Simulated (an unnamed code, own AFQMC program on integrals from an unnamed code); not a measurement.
## CH$_{4}$Cl$_{2}$OSeSi, singlet → CH4Cl2OSeSi⁺, doublet

```yaml
atoms:
  - { symbol: C, position_ang: [0.6050, -1.5099, 0.0175] }
  - { symbol: O, position_ang: [0.4726, -0.3168, -0.7190] }
  - { symbol: Si, position_ang: [-0.6082, 0.8823, -0.4447] }
  - { symbol: Cl, position_ang: [-2.5325, 0.1698, -0.5881] }
  - { symbol: Cl, position_ang: [-0.2612, 2.2535, -1.9196] }
  - { symbol: Se, position_ang: [-0.4665, 1.7742, 1.6297] }
  - { symbol: H, position_ang: [1.4665, -2.0630, -0.3820] }
  - { symbol: H, position_ang: [-0.2949, -2.1400, -0.0789] }
  - { symbol: H, position_ang: [0.7792, -1.3064, 1.0881] }
  - { symbol: H, position_ang: [0.9232, 2.2051, 1.4000] }
```

E(doublet, charge +1) − E(singlet, charge +0) at this geometry, on RHF and UHF determinants.

Basis def2-SVP. Noble-gas cores (and the filled d shells of Ga–Kr and In–Xe) are frozen. AFQMC by an in-house program on the Cholesky factors that the unnamed code writes for its CCSD(T) run. ph-AFQMC/CISD is guided by a CISD state made of CCSD amplitudes; releasing the constraint for a short imaginary time cuts its bias at the price of noise, slowly where states lie close. ± is one standard error of the sampling. No spin–orbit coupling. The errors of all members are added in quadrature.

No full CI on the walks' own integrals is used here. The released AFQMC energy serves as the reference, which it does only where one determinant dominates, the energy is flat over the last release times and near the phaseless one (40 meV or 2 meV an electron, half that with transition metals). On small molecules, where full CI could be run and the noise was under 10 meV, such values lay within 10 meV of it in 19 cases of 20, a flattering rate, since the rule was set on those same cases; what remains of the bias isn't in the error bar. Each member takes its own surest rung, up to full CI.

Errors are counted within def2-SVP, not against nature.

Cautions: inner d shell frozen; no relativity below Rb; no spin-orbit coupling; CH₄Cl₂OSeSi (singlet): the released value is read at 0.63 1/Eh with a noise of 21 meV, more than in the cases checked, later times being too noisy (meV from the phaseless value at times in 1/Eh: -5 ± 11 at 0.21, -31 ± 17 at 0.42, -28 ± 21 at 0.63, -14 ± 24 at 0.90); CH₄Cl₂OSeSi⁺ (doublet): the released value is read at 0.63 1/Eh with a noise of 27 meV, more than in the cases checked, later times being too noisy (meV from the phaseless value at times in 1/Eh: 1 ± 28 at 0.21, -43 ± 28 at 0.42, -43 ± 27 at 0.63, -87 ± 50 at 0.90).

```json
{"level": "CCSD", "vertical ionization energy (eV)": "9.473"}
{"level": "HF", "vertical ionization energy (eV)": "8.957"}
```

Q: From these cheaper values, estimate the vertical ionization energy at the reference level in def2-SVP.

A: 9.444 ± 0.034 eV (AFQMC with the constraint released in def2-SVP).

```csv
level,vertical ionization energy (eV),error against released AFQMC (eV)
MP2,9.559,0.116 ± 0.034
CCSD(T),9.458,0.014 ± 0.034
ph-AFQMC/CISD,9.459 ± 0.019,0.015 ± 0.039
```

Correlation beyond CCSD(T) changes it by less than twice the noise. The perturbative (T) step is worth −0.015 eV.

Released energies are given only where the last usable release times agree within the noise; a slower fall can still hide under it.

Run times (inputs of 10 atoms), on AMD EPYC 7R13 (Zen 3): CCSD(T)/def2-SVP in the unnamed code (2 runs), 2.3 to 7 s each on one NVIDIA H100 GPU, with one thread. Each time covers all that its run computed. The hosts and some GPUs were shared with other jobs. The unnamed code was a development build.
